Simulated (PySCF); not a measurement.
Predicted microwave data (PySCF 2.14.0, PBE0-D3(BJ)/def2-SVP geometry optimisation, gas phase) for one isomer of C4H9NO:

* Rotational constants: A = 4932, B = 4648, C = 2706 MHz
* Dipole components: |μa| = 0.37 D, |μb| = 0.00 D, |μc| = 1.20 D
* Inertial defect: -24.43 u·Å²
* κ: 0.74

Question: Which candidate fits, each taken in the one conformer that was computed?
A. `[CH3:1][CH2:2][NH:3][C:4]([CH3:5])=[O:6]` with C1–C2–N3–C4 99°, C2–N3–C4–C5 -175° (N-ethylacetamide)
B. `[CH3:1][CH:2]([CH3:3])[C:4]([NH2:5])=[O:6]` with C1–C2–C4–N5 85°
C. `[CH3:1][CH2:2][C:3](=[O:4])[NH:5][CH3:6]` with C1–C2–C3–O4 -8°, C2–C3–N5–C6 179° (N-methylpropionamide)
D. `[CH2:1]1[CH2:2][O:3][CH2:4][CH2:5][NH:6]1` with N6–C1–C2–O3 -54°, C1–C2–O3–C4 57°, C2–O3–C4–C5 -58°, O3–C4–C5–N6 54°

Answer: D. It is C1COCCN1, an asymmetric top, point group Cs. The candidates at the same level (rigid rotor, commonest isotopes):

```
     SMILES  A (MHz)  B (MHz)  C (MHz)  μa (D)  μb (D)  μc (D)  Δ (u·Å²)  point group                        rotor
   C1COCCN1     4932     4648     2706    0.37    0.00    1.20    -24.43           Cs               asymmetric top
  CCC(=O)NC     9364     2075     1757    1.01    3.51    0.02     -9.92      near Cs  near-prolate asymmetric top
  CCNC(C)=O     7396     2100     1873    0.91    3.49    0.10    -39.08           C1  near-prolate asymmetric top
CC(C)C(N)=O     4896     2947     2316    0.12    3.08    1.92    -56.46           C1               asymmetric top
```

`CC(C)C(N)=O` has B 37 % too low; `CCC(=O)NC` has A 90 % too high; `CCNC(C)=O` has B 55 % too low. In the right answer the mirror of this Cs structure is the ac plane, so μb vanishes by symmetry. No structure here is proved a minimum.

Run times: 4 timed runs behind this (PBE0-D3(BJ)/def2-SVP geometry optimisation; inputs of 15 atoms) took 40 to 95 s of wall time each, on one thread of various Arm Neoverse and Intel Xeon processors (where recorded). Some hosts were shared with other jobs.
